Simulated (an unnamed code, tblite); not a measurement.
Forces on the cluster C₄H₂⁺ at its PBE-D4/def2-TZVP geometry. Total charge 1; doublet.

The xTB rows come from tblite. The structure comes from a short search, and lower isomers may exist.

GFN1-xTB (tblite), largest force 1.22 eV/Å:

```xyz
6
positions Å, forces eV/Å
C    -0.348   -0.110   -0.554   -0.638   -0.200   -1.015
C     1.000    0.315    1.591   -0.081   -0.026   -0.128
C    -1.000   -0.315   -1.591    0.080    0.025    0.128
C     0.348    0.110    0.555    0.638    0.201    1.015
H     1.567    0.494    2.495   -0.277   -0.087   -0.442
H    -1.567   -0.493   -2.495    0.277    0.088    0.441
```

GFN2-xTB (tblite), largest force 1.11 eV/Å:

```
C -0.580 -0.182 -0.923
C -0.197 -0.062 -0.312
C 0.196 0.061 0.313
C 0.580 0.183 0.923
H -0.294 -0.092 -0.468
H 0.294 0.093 0.468
```

PBE-D4/def2-TZVP (unnamed code), largest force 0.01 eV/Å:

```
C -0.005 -0.001 -0.008
C -0.002 -0.001 -0.003
C 0.002 0.000 0.003
C 0.005 0.002 0.007
H 0.002 0.001 0.003
H -0.002 0.000 -0.003
```

Wall time with 6 atoms in the input: PBE-D4/def2-TZVP single point in the unnamed code, 10 s on 4 threads, on Arm Neoverse V2. The hosts were shared, so the times are rough. The unnamed code was a development build.
